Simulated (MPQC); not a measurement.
**SiHSF (SMILES F[Si]S): UBPW91/6-31G**

What is the vertical singlet–triplet gap of SiHSF at UBPW91/6-31G? 

Program for the calculation: MPQC 2.3.1.

2 further runs of the same task are left out: 2 that didn't finish.

### Step 1. Starting point

The species is SiHSF (4 atoms), meant as a singlet with charge 0. As SMILES, `F[Si]S`. Geometry: relaxed at GFN2-xTB.

Bond lengths: F1–Si2 1.636 Å, Si2–S3 2.168 Å, S3–H4 1.328 Å. Angles: F1–Si2–S3 96.6°, Si2–S3–H4 97.2°.

### Step 2. Energy and gradient at UBPW91/6-31G

File input.in:

```
% emacs should use -*- KeyVal -*- mode
molecule<Molecule>: (
    symmetry = auto
    unit = bohr
    { atoms geometry } = {
        F  [ -2.15920107 -0.05034230 1.97542520 ]
        Si [ 0.14394044 1.95577205 1.49683317 ]
        S  [ 1.81595122 0.00559359 -1.69572684 ]
        H  [ 0.19929052 -1.91102334 -1.77655043 ]
    }
)
basis<GaussianBasisSet>: (
    name = "6-31G"
    molecule = $:molecule
    puream = yes
)
mpqc: (
    checkpoint = no
    savestate = no
    restart = no
    do_energy = yes
    do_gradient = yes
    optimize = no
    mole<UKS>: (
        molecule = $:molecule
        basis = $:basis
        total_charge = 0
        multiplicity = 1
        memory = 1000000000
        print_evals = yes
        print_npa = yes
        maxiter = 100
        functional<StdDenFunctional>: ( name = "BPW91" )
        integrator<RadialAngularIntegrator>: ( grid = coarse )
        guess_wavefunction<ExtendedHuckelWfn>: (
            molecule = $:molecule
            total_charge = 0
            multiplicity = 1
            basis<GaussianBasisSet>: (
                name = "STO-3G"
                molecule = $:molecule
            )
        )
    )
)
```

Command:

```sh
$ mpqc input.in > input.out
```

The program printed:

```text
MPQC: Massively Parallel Quantum Chemistry
[...]
  USCF::init: total charge = 0
[...]
  Integrated electron density error = -0.002529804043
  iter     1 energy = -754.2572650807 delta = 3.00220e-01
  Integrated electron density error = -0.001888883691
  iter     2 energy = -782.8893168123 delta = 1.80891e-01
[...]
  Integrated electron density error = -0.000157477172
  iter    26 energy = -788.0689084523 delta = 4.30182e-08
  Integrated electron density error = -0.000157477100
  iter    27 energy = -788.0689084523 delta = 2.02672e-08
  Integrated electron density error = -0.000157477051
  iter    28 energy = -788.0689084523 delta = 1.56178e-08
[...]
  <S^2>      = -0.000000
  total scf energy = -788.0689084523
[...]
  Integrated electron density error = -0.000157477670
  Total Gradient:
[...]
Value of the MolecularEnergy: -788.0689084523
  Gradient of the MolecularEnergy:
      1    0.0440090692
      2    0.0395824967
      3   -0.0089441598
      4   -0.0293892268
      5   -0.0546717704
      6   -0.0172517956
      7   -0.0332364072
      8   -0.0100628544
      9    0.0226223868
     10    0.0186165648
     11    0.0251521281
     12    0.0035735686
[...]
        symmetry = c1
[...]
        nbasis = 37
[...]
      nalpha = 20
      nbeta = 20
[...]
```

It took 3.6 s on 1 thread of AMD EPYC 9R45 (Zen 5), shared host.

### Step 3. The triplet, same level

File mol.in:

```
molecule<Molecule>: (
   symmetry = auto
   unit = bohr
   { atoms geometry } = {
      F  [ -2.15920107 -0.05034230 1.97542520 ]
      Si [ 0.14394044 1.95577205 1.49683317 ]
      S  [ 1.81595122 0.00559359 -1.69572684 ]
      H  [ 0.19929052 -1.91102334 -1.77655043 ]
   }
)
basis<GaussianBasisSet>: (
   name = "6-31G"
   molecule = $:molecule
   puream = yes
)
mpqc: (
   checkpoint = no
   savestate = no
   restart = no
   do_energy = yes
   do_gradient = yes
   optimize = no
   mole<UKS>: (
      molecule = $:molecule
      basis = $:basis
      total_charge = 0
      multiplicity = 3
      memory = 1000000000
      print_evals = yes
      print_npa = yes
      maxiter = 100
      functional<StdDenFunctional>: ( name = "BPW91" )
      integrator<RadialAngularIntegrator>: ( grid = coarse )
      guess_wavefunction<ExtendedHuckelWfn>: (
         molecule = $:molecule
         total_charge = 0
         multiplicity = 3
         basis<GaussianBasisSet>: (
            name = "STO-3G"
            molecule = $:molecule
         )
      )
   )
)
```

Command:

```sh
$ mpqc mol.in > mol.out
```

The program printed:

```text
MPQC: Massively Parallel Quantum Chemistry
[...]
  USCF::init: total charge = 0
[...]
  Integrated electron density error = -0.002876565279
  iter     1 energy = -754.2405245298 delta = 3.19095e-01
  Integrated electron density error = -0.002257607750
  iter     2 energy = -785.4804052642 delta = 1.77722e-01
[...]
  Integrated electron density error = -0.000156662308
  iter    97 energy = -787.9677505187 delta = 1.31922e-08
  Integrated electron density error = -0.000156662310
  iter    98 energy = -787.9677505187 delta = 1.18177e-08
  Integrated electron density error = -0.000156662306
  iter    99 energy = -787.9677505187 delta = 1.05688e-08
[...]
  <S^2>      = 2.001526
  total scf energy = -787.9677505187
[...]
  Integrated electron density error = -0.000156662949
  Total Gradient:
[...]
Value of the MolecularEnergy: -787.9677505187
  Gradient of the MolecularEnergy:
      1    0.0501173510
      2    0.0369669053
      3   -0.0166308533
      4   -0.0246225156
      5   -0.0483374122
      6   -0.0166539832
      7   -0.0463154222
      8   -0.0105224119
      9    0.0345835938
     10    0.0208205868
     11    0.0218929188
     12   -0.0012987573
[...]
        symmetry = c1
[...]
        nbasis = 37
[...]
      nalpha = 21
      nbeta = 19
[...]
```

It took 11 s on 1 thread of AMD EPYC 9R45 (Zen 5), shared host.

### Step 4. Outcome

At UBPW91/6-31G:

| quantity | value |
| --- | --- |
| singlet: total energy | -788.06891 Eh |
| singlet: largest force on an atom | 3.313 eV/Å |
| triplet: total energy | -787.96775 Eh |
| triplet: ⟨S²⟩ | 2.002 |
| triplet: largest force on an atom | 3.315 eV/Å |
| vertical energy of the triplet above the singlet | 2.753 eV |

What this shows: At this shape the triplet lies 2.75 eV (63 kcal/mol) above the singlet. The largest force (singlet) is 3.31 eV/Å: the shape isn't a stationary point for this species at this level.
